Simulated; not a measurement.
This script for the Python package of the program (0.2.0) starts 5 runs on C4H5F, SMILES C=C=CCF. What input does the engine get in each?

`c4h5f_methods.py`
```python
"""One geometry of C4H5F, method by method."""

from dataclasses import dataclass
from pathlib import Path

import dft as az
import numpy as np


@dataclass
class RunConfig:
    basis_set: str = "def2-SVP"


cfg = RunConfig()

geometry_ang = [
    ("C", [0.1045, 1.2657, 1.6724]),
    ("C", [-0.1007, 0.3177, 0.8352]),
    ("C", [-0.2842, -0.6735, -0.0006]),
    ("C", [0.1767, -0.6418, -1.4375]),
    ("F", [0.0972, -1.9264, -1.9511]),
    ("H", [0.9861, 1.4572, 2.2005]),
    ("H", [-0.7226, 2.0168, 1.8404]),
    ("H", [-0.6551, -1.5776, 0.3766]),
    ("H", [-0.623, -0.0523, -1.9607]),
    ("H", [1.1042, -0.2368, -1.5722]),
]
molecule = az.Crystal.molecule()
for symbol, xyz in geometry_ang:
    molecule = molecule.atom(symbol, xyz)

calc = molecule.calculation().basis(gaussian=cfg.basis_set)

print("functional    E (Ha)        dipole (D)   HOMO (eV)  LUMO (eV)")
for name in ["pbe", "hf", "pbe0", "cam_b3lyp", "b3lyp"]:
    r = calc.functional(name).forces().orbitals().run(threads=1, runs_dir="runs").report
    lines = Path(r["orbitals_path"]).read_text().splitlines()
    field_of = lambda key: [line.split("=")[1].strip() for line in lines if line.startswith(key)]
    orbitals = [(27.211386 * float(e), s, float(n)) for e, s, n in zip(field_of("Ene="), field_of("Spin="), field_of("Occup="))]
    homo = max(e for e, _, n in orbitals if n > 0.5)
    lumo = min(e for e, _, n in orbitals if n < 0.5)
    dipole = 4.803205 * np.linalg.norm(r["charge_distribution"]["dipole_moment_e_ang"])
    print(f"{name:10s} {r['free_energy_ev'] / 27.211386246:14.6f} {dipole:9.3f} {homo:11.3f} {lumo:10.3f}")
```

Run 1:
```yaml
crystal:
  periodic: [false, false, false]
  atoms:
    - { symbol: C, position_ang: [0.1045, 1.2657, 1.6724] }
    - { symbol: C, position_ang: [-0.1007, 0.3177, 0.8352] }
    - { symbol: C, position_ang: [-0.2842, -0.6735, -0.0006] }
    - { symbol: C, position_ang: [0.1767, -0.6418, -1.4375] }
    - { symbol: F, position_ang: [0.0972, -1.9264, -1.9511] }
    - { symbol: H, position_ang: [0.9861, 1.4572, 2.2005] }
    - { symbol: H, position_ang: [-0.7226, 2.0168, 1.8404] }
    - { symbol: H, position_ang: [-0.6551, -1.5776, 0.3766] }
    - { symbol: H, position_ang: [-0.623, -0.0523, -1.9607] }
    - { symbol: H, position_ang: [1.1042, -0.2368, -1.5722] }
basis:
  gaussian:
    orbitals: def2-SVP
hamiltonian:
  xc: pbe
output:
  orbitals: {}
  forces: true
```

Run 2, against run 1:
```diff
-  xc: pbe
+  xc: hf
```

Run 3, against run 1:
```diff
-  xc: pbe
+  xc: pbe0
```

Run 4, against run 1:
```diff
-  xc: pbe
+  xc: cam_b3lyp
```

Run 5, against run 1:
```diff
-  xc: pbe
+  xc: b3lyp
```

```console
$ python c4h5f_methods.py
functional    E (Ha)        dipole (D)   HOMO (eV)  LUMO (eV)
pbe           -254.688718     1.551      -6.089     -0.841
hf            -253.538768     2.118     -10.034      4.041
pbe0          -254.707948     1.755      -7.343      0.130
cam_b3lyp     -254.875873     1.764      -8.647      1.356
b3lyp         -254.997020     1.699      -7.085     -0.061
```

Total energies depend on the basis set; only differences at equal settings carry meaning. The geometry is a force-field or estimated start, not a minimum of this method, and the basis set is short of its limit. A lower total doesn't mark the better method: functionals have no common bound, and MP2 and coupled cluster aren't variational. b3lyp holds the VWN-RPA fit, as in Gaussian; the form of ORCA and Turbomole is b3lyp5. Levels such as HOMO and LUMO are orbital energies: with these approximate functionals they aren't the ionisation energy and electron affinity, and their gap isn't the fundamental gap. Timing: 14 s on 1 thread of Arm Neoverse V2, with other jobs on the host, peak memory 0.26 GiB.
